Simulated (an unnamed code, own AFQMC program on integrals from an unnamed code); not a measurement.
Integrals from the unnamed code, then the random walk in our own AFQMC program.

```yaml
crystal:
  periodic: [false, false, false]
  atoms:
    - {symbol: C, position_ang: [-1.648923, -0.831530, 1.267046]}
    - {symbol: C, position_ang: [-1.170373, -1.579566, 0.265780]}
    - {symbol: Si, position_ang: [0.097732, -0.962302, -0.960516]}
    - {symbol: N, position_ang: [0.307082, 0.775793, -0.870288]}
    - {symbol: Si, position_ang: [1.527236, 1.692902, -0.073695]}
    - {symbol: Cl, position_ang: [0.961189, 2.280588, 1.846886]}
    - {symbol: H, position_ang: [-2.390269, -1.214984, 1.977209]}
    - {symbol: H, position_ang: [-1.310225, 0.198416, 1.428998]}
    - {symbol: H, position_ang: [-1.540860, -2.609028, 0.161508]}
    - {symbol: H, position_ang: [-0.334581, -1.335693, -2.343365]}
    - {symbol: H, position_ang: [1.438282, -1.567968, -0.697425]}
    - {symbol: H, position_ang: [-0.478218, 1.319078, -1.223824]}
    - {symbol: H, position_ang: [2.741180, 0.848961, 0.064775]}
    - {symbol: H, position_ang: [1.787850, 2.955934, -0.814288]}
basis:
  gaussian: {orbitals: def2-SVP}
total_charge: 1
magnetization: {spin_polarized: true, initial_magnetization: 1}
correlation: {method: ccsd_t, electrons: outside_noble_gas, hamiltonian_folder: ham}
```

```sh
$ dft run in.yaml --threads 1 --pin off --events-out ev --progress --plain --max-ram 24576MiB --backend cuda --devices 0, --max-vram 18GiB
```

afqmc runs on the folder ham with

```
--method phaseless --trial cisd --walkers 500 --populations 10 --least-time 60 --time-step 0.005 --steps-per-block 50 --equilibration-blocks 28 --max-blocks 4000 --target-error 0.00036 --factor-cut 1e-05 --start spin_pure --seed 4826 --release-times 0.21,0.42,0.63,0.9 --release-step 0.03 --release-every 5 --taylor-order 6
```

Times are imaginary, in 1/Eh. The walk had a cap of 360 s. With eight or more populations the least sampling time is a fifth of least-time, and the error comes from their spread.

Output of the walk:

```
orbitals 118  electrons 18 17  factors 995 of 1338
reference energy -1171.54344105 Eh
CCSD correlation -0.80513838 Eh in 24 cycles, weight of the determinant in the CISD state 0.6883
energy of the start -1172.339233 Eh
 block  time / (1/Eh)  mean weight  energy / Eh
     1     0.250  0.9963  -1172.301183
     2     0.500  0.9998  -1172.318775
     3     0.750  1.0001  -1172.336197
     4     1.000  1.0001  -1172.346710
     5     1.250  1.0013  -1172.353900
     8     2.000  1.0005  -1172.370863
    13     3.250  0.9982  -1172.378224
    22     5.500  0.9987  -1172.379692
    31     7.750  1.0000  -1172.382763
    37     9.250  0.9984  -1172.370301
    40    10.000  0.9990  -1172.381290
    49    12.250  1.0001  -1172.378745
    58    14.500  0.9997  -1172.376485
    67    16.750  0.9984  -1172.383546
    76    19.000  1.0016  -1172.387576
    85    21.250  1.0009  -1172.377946
    88    22.000  1.0009  -1172.395629
    94    23.500  0.9985  -1172.378830
   103    25.750  1.0005  -1172.383371
   112    28.000  1.0009  -1172.380903
   121    30.250  0.9985  -1172.373648
error from the spread of 10 populations
released: time / (1/Eh)  energy / Eh  error  mean overlap
  0.21  -1172.379826  0.001581  0.9941
  0.42  -1172.378494  0.002815  0.9955
  0.63  -1172.377790  0.002334  0.9980
  0.90  -1172.375320  0.004450  1.0215
energy -1172.379826 +/- 0.001330 Eh
(rows thinned)
```

The time cap ended the run before it passed its tests.

Against this walk (error 36.2 meV) on the same determinant: CCSD(T) 151.3 meV higher. The error is statistical and leaves out the bias of the constraint. None of these is a sure reference here. Released to 0.63 1/Eh the energy moves by 55 ± 73 meV (both errors), within twice the noise.

Cautions: constraint bias not in the error; error above the target (36.2 against 9.8 meV); the search met a lower determinant of the same kind, perhaps of another symmetry (129 meV lower).

The walk took 6 min on 1 × NVIDIA H100 80GB HBM3 with 2 threads of AMD EPYC 7R13 Processor (Zen 3), with other jobs on the host (the card was shared). The log's last line is the phaseless energy.
